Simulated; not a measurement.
A run for the program: U-CCSD(T)/cc-pVTZ on C2H6 (SMILES CC), a point of a bond scan (R = 2.511 Å).

Input:
```yaml
crystal:
  periodic: [false, false, false]
  atoms:
    - {symbol: C, position_ang: [-0.75865626, 0.08123672, -0.01306026]}
    - {symbol: C, position_ang: [0.75865626, -0.08123672, 0.01306026]}
    - {symbol: H, position_ang: [-1.81676201, -1.48785357, -1.66380501]}
    - {symbol: H, position_ang: [-1.04441455, 1.09685832, -0.29417772]}
    - {symbol: H, position_ang: [-1.19697452, -0.12537619, 0.96538764]}
    - {symbol: H, position_ang: [1.04441455, -1.09685832, 0.29417772]}
    - {symbol: H, position_ang: [1.21870224, 0.60097645, 0.73077537]}
    - {symbol: H, position_ang: [1.19697452, 0.12537619, -0.96538764]}
basis:
  gaussian:
    orbitals: cc-pVTZ
correlation: {method: ccsd_t, electrons: outside_noble_gas}
scf: {omitted_lower_state_checks: [cluster_reference]}
magnetization: {spin_polarized: true, initial_magnetization: 0}
```

Output:

```
WARN dft: RAYON_NUM_THREADS=1 ignored (pool sized by the plan → 1); use --threads N
Functional definition: HF
these checks for a lower state are left out or cut short: cluster_reference
integrals: 0.51 GiB planned
785 factors; integrals over basis functions are off by at most 1.0e-3 eV
mean field: 0.34 GiB planned
mean field evaluation 1: about -2147.9637 eV, gradient 2.0e1 eV
mean field evaluation 2: about -2147.9622 eV, gradient 2.0e1 eV
mean field evaluation 4: about -2150.8926 eV, gradient 2.4e0 eV
mean field evaluation 8: about -2150.9800 eV, gradient 1.7e-3 eV
mean field evaluation 16: about -2153.0003 eV, gradient 6.1e-3 eV
mean field evaluation 32: about -2150.8994 eV, gradient 1.1e1 eV
mean field -2152.99782981 eV, -79.1212108913 hartree, gradient 2.2e-6 eV, S^2 0.922999; 3 other end points of the search recorded, 0 dependent functions left out
2 core orbitals not correlated
reference -2152.99782981 eV, -79.1212108913 hartree; 7, 7 occupied and 135, 135 virtual orbitals, 785 factors
second order -9.07379303 eV of doubles, -0.00000000 eV of singles
coupled cluster: 1.33 GiB planned
cycle   1  -9.66459157 eV  change   -5.9e-1 eV  update   6.1e-2
cycle   2  -9.92951482 eV  change   -2.6e-1 eV  update   2.4e-2
cycle   3  -9.97314412 eV  change   -4.4e-2 eV  update   1.5e-2
cycle   4  -9.98087223 eV  change   -7.7e-3 eV  update   1.1e-2
cycle   5  -9.99533734 eV  change   -1.4e-2 eV  update   9.2e-3
cycle   6  -10.01261921 eV  change   -1.7e-2 eV  update   7.4e-3
cycle   7  -10.03791943 eV  change   -2.5e-2 eV  update   5.2e-3
cycle   8  -10.04648372 eV  change   -8.6e-3 eV  update   2.2e-3
cycle   9  -10.04849282 eV  change   -2.0e-3 eV  update   8.9e-4
cycle  10  -10.04933690 eV  change   -8.4e-4 eV  update   3.5e-4
cycle  11  -10.04944728 eV  change   -1.1e-4 eV  update   1.3e-4
cycle  12  -10.04936845 eV  change    7.9e-5 eV  update   5.2e-5
cycle  13  -10.04936184 eV  change    6.6e-6 eV  update   2.1e-5
cycle  14  -10.04935187 eV  change    1.0e-5 eV  update   8.0e-6
coupled cluster: 1.34 GiB planned
perturbative correction -0.39777185 eV, -0.0146178459 hartree
Total energy: -2163.44495354 eV, -79.5051356068 hartree
Checks for a lower state left out: cluster_reference
```

The calculation finished and met its thresholds. Its determinant has ⟨S²⟩ = 0.92, a mixture of spin states.

Cost: around 30 core-seconds (rough).
